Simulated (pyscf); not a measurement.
## Insertion: `[F][Si]([SiH3])([SiH3])[SiH3]` + `[SiH2]` [singlet] -> `[F][Si]([SiH3])([SiH3])[SiH2][SiH3]`

Gas phase, singlet surface, charge 0. Bonds broken: Si3–H6. Bonds formed: Si3–Si15, H6–Si15. Single points on ωB97X-D3(BJ)/def2-SVP structures (PySCF, gas phase).

Transition state (Å):

```xyz
17

F     -0.3746    -0.4165     1.9660
Si    -0.5200     0.5437     0.6266
Si    -0.1243    -0.5840    -1.3836
Si    -2.7038     1.3617     0.5985
Si     1.0160     2.3032     0.7895
H      1.3379    -0.8074    -1.6302
H     -0.8682    -1.8653    -1.5162
H     -0.6014     0.3671    -2.4403
H     -2.8368     2.2528    -0.5931
H     -3.6911     0.2486     0.4884
H     -2.9872     2.1513     1.8323
H      1.5295     2.3828     2.1874
H      0.3309     3.5863     0.4460
H      2.1550     2.1077    -0.1543
Si     1.8302    -1.9997     0.8059
H      2.2368    -0.5401     1.0088
H      3.2530    -2.4951     1.0779
```

One imaginary mode, 235i cm⁻¹; descent along it reached the two sides named, in the forms told below.

```csv
bond,change,reactant side (Å),saddle,product side
Si3–H6,breaks,1.488,1.500,3.0
Si3–Si15,forms,3.5,3.3,2.311
H6–Si15,forms,3.7,2.8,1.397
```

Electronic energies relative to the separated reactants (kcal/mol):

```csv
level,barrier,reaction energy,reverse barrier
ωB97X-D3(BJ)/def2-TZVP,-4.6,-64.8,60.3
PBE/def2-TZVP,-1.1,-59.5,58.3
r²SCAN/def2-TZVP,-1.9,-63.5,61.6
B3LYP-D3(BJ)/def2-TZVP,-2.9,-58.0,55.0
PBE0-D3(BJ)/def2-TZVP,-3.7,-63.4,59.7
M06-2X/def2-TZVP,-2.8,-57.0,54.2
ωB97M-D3(BJ)/def2-TZVP,-2.4,-55.7,53.3
HF/def2-TZVP,7.7,-50.4,58.1
```

With ωB97M-D3(BJ)/def2-TZVP energies and thermal terms (ideal gas, 1 atm, RRHO with modes under 100 cm⁻¹ raised to 100, one conformer, R ln 2 for chiral ones without a mode under 150 cm⁻¹), in kcal/mol:

```
T (K)   ΔH‡   ΔG‡     ΔH     ΔG
-----  ----  ----  -----  -----
298    -1.5   9.2  -52.9  -41.8
600    -1.1  19.9  -52.3  -30.7
900    -0.6  30.3  -51.3  -20.1
1200    0.0  40.4  -50.3   -9.8
```

On the reactant side the descent ends in an adduct with a F–Si contact (not fully relaxed), 13.7 kcal/mol under the separated species and 9.2 kcal/mol under the saddle at ωB97X-D3(BJ)/def2-TZVP. At ωB97X-D3(BJ)/def2-TZVP, PBE, r²SCAN, B3LYP-D3(BJ), PBE0-D3(BJ), M06-2X, ωB97M-D3(BJ) the saddle lies under the separated reactants, which points to a path from their complex (located at ωB97X-D3(BJ) alone). One saddle was located; it need not be the lowest between these sides.
